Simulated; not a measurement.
Input (PBE0/def2-TZVP):

Input:
```yaml
crystal:
  periodic: [false, false, false]
  atoms:
    - {symbol: C, position_ang: [-0.00000000, 0.00000000, -0.00000000]}
    - {symbol: H, position_ang: [0.62054657, 0.62688914, 0.63896175]}
    - {symbol: H, position_ang: [-0.64285838, -0.62489528, 0.61852983]}
    - {symbol: H, position_ang: [0.63693263, -0.63278043, -0.61664082]}
    - {symbol: H, position_ang: [-0.61462083, 0.63078657, -0.64085076]}
basis:
  gaussian:
    orbitals: def2-TZVP
hamiltonian:
  xc: {name: PBE0}
relax: {f_tol: 0.003, max_steps: 100}
```

Output:

```
Functional definition: PBE0
integrals: 0.01 GiB planned
356 factors; their error is unknown
mean field: 0.09 GiB planned
mean field evaluation 1: about -1096.8536 eV, gradient 4.5e1 eV
mean field evaluation 2: about -1096.2120 eV, gradient 4.5e1 eV
mean field evaluation 4: about -1101.3635 eV, gradient 5.3e-2 eV
mean field evaluation 8: about -1101.3564 eV, gradient 8.3e-4 eV
mean field -1101.35637877 eV, -40.4741003936 hartree, gradient 1.7e-5 eV, S^2 0.000000; 0 other end points of the search recorded, 0 dependent functions left out
the calculation of the forces begins
reference -1101.35639867 eV, -40.4741011248 hartree; 5, 5 occupied and 50, 50 virtual orbitals, 356 factors
relax step   1: F+E_penalty+E_count = -1101.35637877 eV  Δ(F+E_penalty+E_count) = +0.000e0 eV  max|allowed force component| = 9.092e-3 eV/Å  Δτ_max = 0.0000 Å  (21 SCF iters, accepted)
these checks for a lower state are left out or cut short: starts, cluster_reference, orbital_swaps, neighbouring_geometries, increment
integrals: 0.01 GiB planned
356 factors; their error is unknown
mean field: 0.09 GiB planned
mean field evaluation 16: about -1101.3563 eV, gradient 2.3e-1 eV
mean field -1101.35639157 eV, -40.4741008639 hartree, gradient 2.2e-5 eV, S^2 0.000000; 0 other end points of the search recorded, 0 dependent functions left out
the calculation of the forces begins
reference -1101.35641147 eV, -40.4741015953 hartree; 5, 5 occupied and 50, 50 virtual orbitals, 356 factors
relax step   2: F+E_penalty+E_count = -1101.35639157 eV  Δ(F+E_penalty+E_count) = -1.280e-5 eV  max|allowed force component| = 2.413e-3 eV/Å  Δτ_max = 0.0003 Å  (23 SCF iters, accepted)
integrals: 0.01 GiB planned
356 factors; their error is unknown
mean field: 0.09 GiB planned
mean field evaluation 32: about -1101.3635 eV, gradient 5.3e-2 eV
mean field -1101.35639157 eV, -40.4741008639 hartree, gradient 2.2e-5 eV, S^2 0.000000; 1 other end points of the search recorded, 0 dependent functions left out
the calculation of the forces begins
reference -1101.35641147 eV, -40.4741015953 hartree; 5, 5 occupied and 50, 50 virtual orbitals, 356 factors
Total energy: -1101.35641147 eV, -40.4741015953 hartree
Atom 0 at     0.000000    -0.000000    -0.000000 Å, force     0.000000    -0.000000    -0.000001 eV/Å
Atom 1 at     0.620734     0.627078     0.639154 Å, force     0.002329     0.002353     0.002398 eV/Å
Atom 2 at    -0.643052    -0.625084     0.618716 Å, force    -0.002413    -0.002345     0.002321 eV/Å
Atom 3 at     0.637125    -0.632971    -0.616827 Å, force     0.002390    -0.002374    -0.002314 eV/Å
Atom 4 at    -0.614806     0.630977    -0.641044 Å, force    -0.002306     0.002367    -0.002405 eV/Å
Dipole moment:    -0.000000     0.000000     0.000000 e Å
```
